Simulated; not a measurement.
System: phosphorus atom, P, net charge 0, quartet state.

Property: ionisation energy (to the triplet state of charge +1; each state is the SCF solution reached for its spin), in eV. Valence correlation only, unless marked. Open shells are spin-unrestricted. Spin-orbit coupling is left out. Non-relativistic. CBS(X,Y): correlation extrapolated as X^-3; Hartree-Fock from the larger set.

```json
[
 {"level": "B2PLYP/def2-TZVPD", "program": "unnamed code", "ionisation energy (eV)": "…"},
 {"level": "SCS-MP2/aug-cc-pV(T+d)Z", "program": "unnamed code", "ionisation energy (eV)": "10.32"},
 {"level": "CCSD/aug-cc-pV(D+d)Z", "program": "unnamed code", "ionisation energy (eV)": "10.32"},
 {"level": "CCSD/aug-cc-pV(T+d)Z", "program": "unnamed code", "ionisation energy (eV)": "…"},
 {"level": "CCSD/def2-QZVPPD", "program": "unnamed code", "ionisation energy (eV)": "…"},
 {"level": "CCSD(T)/CBS(aug-cc-pV(T+d)Z,aug-cc-pV(Q+d)Z)", "program": "unnamed code", "ionisation energy (eV)": "10.52"}
]
```

**Question.** Complete the blanks.

**Answer.** 
- B2PLYP/def2-TZVPD, ionisation energy (eV): 10.33
- CCSD/aug-cc-pV(T+d)Z, ionisation energy (eV): 10.43
- CCSD/def2-QZVPPD, ionisation energy (eV): 10.44

The program is a quantum-chemistry and plane-wave code.
